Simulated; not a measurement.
Reactions of C4H5N (`CC1=CC=N1`).

Program: an electronic-structure code. Geometries: PBE0-D4/def2-TZVP. ΔE: electronic, gas phase. CBS: MP2 limit from def2 TZ/QZ plus the TZ coupled-cluster correction, frozen cores. This one scheme is used for every species, atoms too. No spin–orbit coupling; open shells (•) take unrestricted orbitals. Spin–orbit coupling would lower the free atoms: a little for C. Each species was taken in one conformer, which may not be the lowest.

```
                             reaction  CCSD/CBS(def2) (eV)  MP2/CBS(def2) (eV)  CCSD(T)/CBS(def2) (eV)
           `CC1=CC=N1` → `c1cc[nH]c1`                -3.19               -3.51                   -3.16
              `CC1=CC=N1` → `C=CCC#N`                -2.59               -2.63                   -2.51
`CC1=CC=N1` + H₂O → `OC1=CC=N1` + CH₄                 0.17                0.20                    0.16
             `CC1=CC=N1` → `CC=C=C=N`                -0.94               -0.99                   -0.93
            `CC1=CC=N1` → `C=CN1C=C1`                 1.00                0.93                    1.02
       `CC1=CC=N1` → 4 C• + 5 H• + N•                42.27               44.14                   43.20
             `CC1=CC=N1` → `N#CC1CC1`                -2.38               -2.53                   -2.28
            `CC1=CC=N1` → `C/C=C/C#N`                -2.73               -2.79                   -2.65
```

Largest T1 diagnostic: 0.025, for `OC1=CC=N1`, so its coupled-cluster energy is less sure.

Wall times of runs on species here (3 to 10 atoms): PBE0-D4/def2-TZVP relaxation (10 runs), 0.8 to 61 s each; PBE0-D4/def2-TZVP vibrational analysis (9 runs), 0.8 s to 3.2 min each. They ran on 2 to 4 threads of various Arm Neoverse and Intel Xeon processors (where recorded). Some hosts were shared, and the program was a development build.
